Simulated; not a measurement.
in.yaml

```yaml
crystal:
  periodic: [false, false, false]
  atoms:
    - {symbol: N, position_ang: [-0.877374, 0.000000, 0.767573]}
    - {symbol: Mg, position_ang: [0.511070, 0.000000, -0.502474]}
    - {symbol: H, position_ang: [-0.131391, 0.000000, 1.449944]}
basis:
  gaussian: {orbitals: 6-31G}
magnetization: {spin_polarized: false, initial_magnetization: 2}
correlation: {method: fci, electrons: outside_noble_gas}
```

```sh
$ dft run in.yaml --threads 1 --pin off --events-out ev --progress --plain --max-ram 2393MiB
```

Question: Roughly how long does this take on 1 thread of Intel Xeon, shared host, and how much host memory?

Answer: 20 s wall and 0.49 GiB.

```
520 factors; integrals over basis functions are off by at most 1.1e-7 eV
mean field evaluation 1: about -6924.3040 eV, gradient 1.9e1 eV
mean field evaluation 2: about -6924.3190 eV, gradient 1.9e1 eV
mean field evaluation 4: about -6925.6555 eV, gradient 3.8e0 eV
mean field evaluation 8: about -6925.7817 eV, gradient 1.5e-1 eV
mean field evaluation 16: about -6925.1242 eV, gradient 2.3e-2 eV
mean field evaluation 32: about -6925.6927 eV, gradient 2.8e0 eV
mean field -6925.78205520 eV, -254.5177960649 hartree, gradient 3.6e-6 eV, S^2 2.000000; 7 other end points of the search recorded, 0 dependent functions left out
mean field evaluation 64: about -6925.7439 eV, gradient 1.7e0 eV
mean field evaluation 96: about -6925.1643 eV, gradient 2.3e-4 eV
determinant -6925.78205520 eV, -254.5177960649 hartree, with singles and doubles -6928.81303985 eV, -254.6291826963 hartree
determinant -6925.12420748 eV, -254.4936206072 hartree, with singles and doubles -6928.08032809 eV, -254.6022560358 hartree
6 core orbitals not correlated: weight in the atoms' cores, before any rotation towards them, 1.000 or more for the frozen orbitals, at most 0.000 for the correlated occupied ones
reference -6925.78205520 eV, -254.5177960649 hartree; 5, 3 occupied and 13, 15 virtual orbitals, 520 factors
state -6928.91865729 eV, -254.6330640656 hartree
Total energy: -6928.91865729 eV, -254.6330640656 hartree
```

Natural occupations: 1.9810 1.9597 1.9391 0.9959 0.9899 0.0341 0.0303 0.0232 0.0197 0.0099 0.0052 0.0046 0.0028 0.0020 0.0012 0.0004 0.0004 0.0003.
